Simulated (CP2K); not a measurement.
# A workflow on CF (SMILES [C]F), part 3 of 3

CP2K 2026.2. Earlier steps stand in the parts before.

### 5 The distorted shape: energy and gradient at UHSE06/cc-pVDZ (run 6)

Input file mol.inp:

```
&GLOBAL
  PROJECT_NAME mol
  RUN_TYPE ENERGY_FORCE
  PRINT_LEVEL MEDIUM
&END GLOBAL

&FORCE_EVAL
  METHOD Quickstep
  &DFT
    BASIS_SET_FILE_NAME ./cc_pvdz.basis
    POTENTIAL_FILE_NAME POTENTIAL
    MULTIPLICITY 2
    UKS T
    &QS
      METHOD GAPW
      EPS_DEFAULT 1.0E-10
    &END QS
    &MGRID
      CUTOFF 280
      REL_CUTOFF 50
      NGRIDS 4
    &END MGRID
    &POISSON
      PERIODIC NONE
      POISSON_SOLVER WAVELET
    &END POISSON
    &SCF
      SCF_GUESS ATOMIC
      EPS_SCF 1.0E-08
      MAX_SCF 30
      &OT
        MINIMIZER DIIS
        PRECONDITIONER FULL_ALL
      &END OT
      &OUTER_SCF
        EPS_SCF 1.0E-08
        MAX_SCF 8
      &END OUTER_SCF
    &END SCF
    &XC
      &XC_FUNCTIONAL
        &HYB_GGA_XC_HSE06
        &END HYB_GGA_XC_HSE06
      &END XC_FUNCTIONAL
      &HF
        FRACTION 0.25
        &SCREENING
          EPS_SCHWARZ 1.0E-09
        &END SCREENING
        &INTERACTION_POTENTIAL
          POTENTIAL_TYPE SHORTRANGE
          OMEGA 0.11
        &END INTERACTION_POTENTIAL
        &MEMORY
          MAX_MEMORY 1750
        &END MEMORY
      &END HF
    &END XC
    &PRINT
      &MOMENTS
        PERIODIC F
        REFERENCE COM
        MAX_MOMENT 1
      &END MOMENTS
      &MO_CUBES
        NLUMO 5
        NHOMO -1
        WRITE_CUBE F
      &END MO_CUBES
      &HIRSHFELD OFF
      &END HIRSHFELD
    &END PRINT
  &END DFT
  &SUBSYS
    &CELL
      ABC 8.5 8.5 8.5
      PERIODIC NONE
    &END CELL
    &COORD
      C      4.250000     4.250000     3.489050
      F      4.250000     4.250000     5.010950
    &END COORD
    &KIND C
      BASIS_SET cc-pVDZ
      POTENTIAL ALL
    &END KIND
    &KIND F
      BASIS_SET cc-pVDZ
      POTENTIAL ALL
    &END KIND
  &END SUBSYS
  &PRINT
    &FORCES ON
    &END FORCES
  &END PRINT
&END FORCE_EVAL
```

On the command line:

```sh
$ OMP_NUM_THREADS=2 cp2k.psmp -i mol.inp > mol.out 2>&1
```

Log:

```text
CP2K| version string:                                       CP2K version 2026.2
 CP2K| Input file name                                                   mol.inp

 GLOBAL| Basis set file name                                     ./cc_pvdz.basis
 GLOBAL| Potential file name                                           POTENTIAL
 GLOBAL| Coordinate file name                                      __STD_INPUT__
 GLOBAL| Method name                                                        CP2K
 GLOBAL| Project name                                                        mol
 GLOBAL| Run type                                                   ENERGY_FORCE
 GLOBAL| FFT library                                                       FFTW3
 GLOBAL| Diagonalization library                                       ScaLAPACK
 GLOBAL| Global print level                                               MEDIUM
 GLOBAL| Total number of message passing processes                             1
 GLOBAL| Number of threads for this process                                    2
 GLOBAL| CPU model name                                                  UNKNOWN

 CELL| Volume [angstrom^3]:                                           614.125000
 CELL| Vector a [angstrom]:       8.500     0.000     0.000   |a| =     8.500000
 CELL| Vector b [angstrom]:       0.000     8.500     0.000   |b| =     8.500000
 CELL| Vector c [angstrom]:       0.000     0.000     8.500   |c| =     8.500000
 CELL| Angle (b,c), alpha [degree]:                                    90.000000
 CELL| Angle (a,c), beta  [degree]:                                    90.000000
 CELL| Angle (a,b), gamma [degree]:                                    90.000000
 CELL| Numerically orthorhombic:                                             YES
 CELL| Periodicity                                                          NONE

 GENERATE|  Preliminary Number of Bonds generated:                             0
 GENERATE|  Achieved consistency in connectivity generation.

 DFT| Spin unrestricted (spin-polarized) Kohn-Sham calculation               UKS
 DFT| Multiplicity                                                             2
 DFT| Number of spin states                                                    2
 DFT| Charge                                                                   0
 DFT| Self-interaction correction (SIC)                                       NO
 DFT| Cutoffs: density                                              1.000000E-10
 DFT|          gradient                                             1.000000E-10
 DFT|          tau                                                  1.000000E-10
 DFT|          cutoff_smoothing_range                               0.000000E+00
 DFT| XC density smoothing                                                  NONE
 DFT| XC derivatives                                                          PW

 FUNCTIONAL| HYB_GGA_XC_HSE06:
 FUNCTIONAL| {scale=1.000, spin-polarized}

 QS| Method:                                                                GAPW
 QS| Density plane wave grid type                        NON-SPHERICAL FULLSPACE
 QS| Number of grid levels:                                                    4
 QS| Density cutoff [a.u.]:                                                140.0
 QS| Multi grid cutoff [a.u.]: 1) grid level                               140.0
 QS|                           2) grid level                                46.7
 QS|                           3) grid level                                15.6
 QS|                           4) grid level                                 5.2
 QS| Grid level progression factor:                                          3.0
 QS| Relative density cutoff [a.u.]:                                        25.0
 QS| Interaction thresholds: eps_pgf_orb:                                1.0E-05
 QS|                         eps_filter_matrix:                          0.0E+00
 QS|                         eps_core_charge:                            1.0E-12
 QS|                         eps_rho_gspace:                             1.0E-10
 QS|                         eps_rho_rspace:                             1.0E-10
 QS|                         eps_gvg_rspace:                             1.0E-05
 QS|                         eps_ppl:                                    1.0E-02
 QS|                         eps_ppnl:                                   1.0E-07
 QS| GAPW|      One center basis from orbital basis primitives
 QS| GAPW|                   eps_fit:                                    1.0E-04
 QS| GAPW|                   eps_iso:                                    1.0E-12
 QS| GAPW|                   eps_svd:                                    1.0E-08
 QS| GAPW|                   eps_cpc:                                    1.0E-10
 QS| GAPW|   atom-r-grid: quadrature:                                     GC_LOG
 QS| GAPW|      atom-s-grid:  max l :                                          4
 QS| GAPW|      max_l_rho0 :                                                   2

 ATOMIC KIND INFORMATION

  1. Atomic kind: C                                     Number of atoms:       1

     Orbital Basis Set                                                   cc-pVDZ

       Number of orbital shell sets:                                           3
       Number of orbital shells:                                               6
       Number of primitive Cartesian functions:                               14
[... 173 lines left out ...]
  Step     Update method      Time    Convergence         Total energy    Change
[... 20 lines left out ...]
  Hartree energy:                                              21.05699759704861
[... 1 line left out ...]
  Hartree-Fock Exchange energy:                                -3.52307513135257
[... 6 lines left out ...]
  outer SCF iter =    1 RMS gradient =   0.81E-04 energy =       -137.6267539287
[... 31 lines left out ...]
  Core Hamiltonian energy:                                    -12.72950841564314
[... 1 line left out ...]
  Exchange-correlation energy:                                 -4.07192806987678
[... 5 lines left out ...]
  Total energy:                                              -137.62676052475470
[... 14 lines left out ...]
  Step     Update method      Time    Convergence         Total energy    Change
[... 19 lines left out ...]
  Hartree energy:                                              21.06616347106607
[... 1 line left out ...]
  Hartree-Fock Exchange energy:                                -3.52433818896046
[... 6 lines left out ...]
  outer SCF iter =    3 RMS gradient =   0.20E-05 energy =       -137.6764569737
[... 31 lines left out ...]
  Core Hamiltonian energy:                                    -29.48277870204484
[... 1 line left out ...]
  Exchange-correlation energy:                                 -4.23054134422250
[... 5 lines left out ...]
  Total energy:                                              -159.04315276202962
[... 14 lines left out ...]
  Step     Update method      Time    Convergence         Total energy    Change
[... 19 lines left out ...]
  Hartree energy:                                              26.30041690281112
[... 1 line left out ...]
  Hartree-Fock Exchange energy:                                -6.09585632963709
[... 6 lines left out ...]
  outer SCF iter =    5 RMS gradient =   0.58E-03 energy =       -156.3788293235
[... 31 lines left out ...]
  Core Hamiltonian energy:                                    -13.83254263956857
[... 1 line left out ...]
  Exchange-correlation energy:                                 -4.20107371677056
[... 5 lines left out ...]
  Total energy:                                              -136.65712890937385
[... 14 lines left out ...]
  Step     Update method      Time    Convergence         Total energy    Change
[... 7 lines left out ...]
  Leaving inner SCF loop after reaching    30 steps.

  Electronic density on regular grids:         -9.7785785572        5.2214214428
  Core density on regular grids:               15.0000000000        0.0000000000
  Hard and soft densities (Lebedev):          -11.9126230576      -10.0541412939
  Total Rho_soft + Rho1_hard - Rho1_soft      -11.6370603208
  Total charge density (r-space):               3.3629396792
  Total Rho_soft + Rho0_soft (g-space):         3.3629394947

  Overlap energy of the core charge distribution:               0.00000000005278
  Self energy of the core charge distribution:               -133.67613630384938
  Core Hamiltonian energy:                                     30.83345779741154
  Hartree energy:                                              36.85318649846037
  Exchange-correlation energy:                                 -4.60515610583386
  Hartree-Fock Exchange energy:                                -1.71961181955262

  GAPW| Exc from hard and soft atomic rho1:                    -2.52726572595264
  GAPW| local Eh = 1 center integrals:                          7.96887899342284

  Total energy:                                               -66.87264666584096

  outer SCF iter =    7 RMS gradient =   0.12E+00 energy =        -66.8726466658

  ----------------------------------- OT ---------------------------------------
  Minimizer      : DIIS                : direct inversion
                                         in the iterative subspace
                                         using   7 DIIS vectors
                                         safer DIIS on
  Preconditioner : FULL_ALL            : diagonalization, state selective
  Precond_solver : DEFAULT
  stepsize       :    0.15000000                  energy_gap     :    0.08000000
  eps_taylor     :   0.10000E-15                  max_taylor     :             4
  ----------------------------------- OT ---------------------------------------

  Step     Update method      Time    Convergence         Total energy    Change
  ------------------------------------------------------------------------------
     1 OT DIIS     0.15E+00    2.3     0.08812465       -67.1318123083 -2.59E-01
     2 OT DIIS     0.15E+00    1.2     0.08704376       -66.9013381853  2.30E-01
     3 OT DIIS     0.15E+00    1.2     0.08544568       -65.7349615141  1.17E+00
[... 26 lines of this table left out ...]
    30 OT SD       0.15E+00    1.2     0.07119657       -57.6757955754 -2.00E-01

  Leaving inner SCF loop after reaching    30 steps.

  Electronic density on regular grids:        -10.9452488792        4.0547511208
  Core density on regular grids:               15.0000000000        0.0000000000
  Hard and soft densities (Lebedev):          -14.1905753084      -11.6730996971
  Total Rho_soft + Rho1_hard - Rho1_soft      -13.4627244905
  Total charge density (r-space):               1.5372755095
  Total Rho_soft + Rho0_soft (g-space):         1.5372753615

  Overlap energy of the core charge distribution:               0.00000000005278
  Self energy of the core charge distribution:               -133.67613630384938
  Core Hamiltonian energy:                                     33.64986719721660
  Hartree energy:                                              36.24998634054793
  Exchange-correlation energy:                                 -4.52184347875955
  Hartree-Fock Exchange energy:                                -1.67292122944642

  GAPW| Exc from hard and soft atomic rho1:                    -2.22184342851560
  GAPW| local Eh = 1 center integrals:                         14.51709532732040

  Total energy:                                               -57.67579557543324

  outer SCF iter =    8 RMS gradient =   0.71E-01 energy =        -57.6757955754

  ----------------------------------- OT ---------------------------------------
  Minimizer      : DIIS                : direct inversion
                                         in the iterative subspace
                                         using   7 DIIS vectors
                                         safer DIIS on
  Preconditioner : FULL_ALL            : diagonalization, state selective
  Precond_solver : DEFAULT
  stepsize       :    0.15000000                  energy_gap     :    0.08000000
  eps_taylor     :   0.10000E-15                  max_taylor     :             4
  ----------------------------------- OT ---------------------------------------

  Step     Update method      Time    Convergence         Total energy    Change
  ------------------------------------------------------------------------------
     1 OT DIIS     0.15E+00    2.4     0.22795485       -57.8904997534 -2.15E-01
     2 OT DIIS     0.15E+00    1.2     0.12598919       -60.4030305451 -2.51E+00
     3 OT SD       0.15E+00    1.2     0.30461479       -61.8713505120 -1.47E+00
[... 26 lines of this table left out ...]
    30 OT DIIS     0.15E+00    1.2     0.01944251       -74.2776922659 -3.19E-02

  Leaving inner SCF loop after reaching    30 steps.

  Electronic density on regular grids:        -11.4922250789        3.5077749211
  Core density on regular grids:               15.0000000000        0.0000000000
  Hard and soft densities (Lebedev):          -14.9256296016      -11.8696989269
  Total Rho_soft + Rho1_hard - Rho1_soft      -14.5481557536
  Total charge density (r-space):               0.4518442464
  Total Rho_soft + Rho0_soft (g-space):         0.4518441060

  Overlap energy of the core charge distribution:               0.00000000005278
  Self energy of the core charge distribution:               -133.67613630384938
  Core Hamiltonian energy:                                     29.28037666817209
  Hartree energy:                                              26.73660551014860
  Exchange-correlation energy:                                 -5.24507996689879
  Hartree-Fock Exchange energy:                                -2.39894837999541

  GAPW| Exc from hard and soft atomic rho1:                    -3.45338700645208
  GAPW| local Eh = 1 center integrals:                         14.47887721290762

  Total energy:                                               -74.27769226591454

  outer SCF iter =    9 RMS gradient =   0.19E-01 energy =        -74.2776922659
  outer SCF loop FAILED to converge after    9 iterations or  270 steps

 *******************************************************************************
 *   ___                                                                       *
 *  /   \                                                                      *
 * [ABORT]                                                                     *
 *  \___/     SCF run NOT converged. To continue the calculation regardless,   *
 *    |             please set the keyword IGNORE_CONVERGENCE_FAILURE.         *
 *  O/|                                                                        *
 * /| |                                                                        *
 * / \                                                            qs_scf.F:702 *
 *******************************************************************************

 ===== Routine Calling Stack =====

            4 scf_env_do_scf
            3 qs_energies
            2 qs_forces
            1 CP2K

Program received signal SIGABRT: Process abort signal.
```

It took 6.1 min on 2 threads of Arm Neoverse V1, shared host; peak memory 0.63 GiB.

The run stopped without converging.

### 6 The series

```tsv
run	SCF convergence threshold	cell	partner	energy (Eh)	dipole moment (D)	HOMO energy (eV)	LUMO energy (eV)	wall time
1	1e-05	(8.3, 8.3, 8.3)	base	-137.657467	0.81	-5.53	-2.84	51 s
2	1e-05	(8.5, 8.5, 8.5)	C1–F2 1.52 Å	-137.626761	0.59	-6.96	-4.20	50 s
3	1e-06	(8.3, 8.3, 8.3)	base	-137.657467	0.81	-5.53	-2.84	56 s
4	1e-06	(8.5, 8.5, 8.5)	C1–F2 1.52 Å	-137.626761	0.59	-6.96	-4.20	53 s
5	1e-08	(8.3, 8.3, 8.3)	base	not converged	–	–	–	5.4 min
6	1e-08	(8.5, 8.5, 8.5)	C1–F2 1.52 Å	not converged	–	–	–	6.1 min
```

### 7 What came out

The summary covers parts 1 to 3.

| quantity | value |
| --- | --- |
| distorted shape, run 4: total energy | -137.62676 Eh |
| distorted shape, run 4: dipole moment | 0.59 D |
| distorted shape, run 4: HOMO energy (highest over α and β) | -6.96 eV |
| distorted shape, run 4: LUMO energy (lowest over α and β) | -4.20 eV |
| distorted shape, run 4: ⟨S²⟩ | 0.754 |
| distorted shape, run 4: largest force on an atom | 5.406 eV/Å |
| energy change with the C1–F2 bond stretched from 1.268 to 1.522 Å | 0.836 eV |

What this shows: With the C1–F2 bond stretched from 1.268 to 1.522 Å the energy rises by 0.84 eV (19.3 kcal/mol). The first shape isn't relaxed at this level, so the change isn't measured from a minimum. The lowest energy is that of run 3; the highest lies 0.836 eV above it. All runs together took 15 min, the longest 6.1 min. 2 of the 6 runs did not end normally.
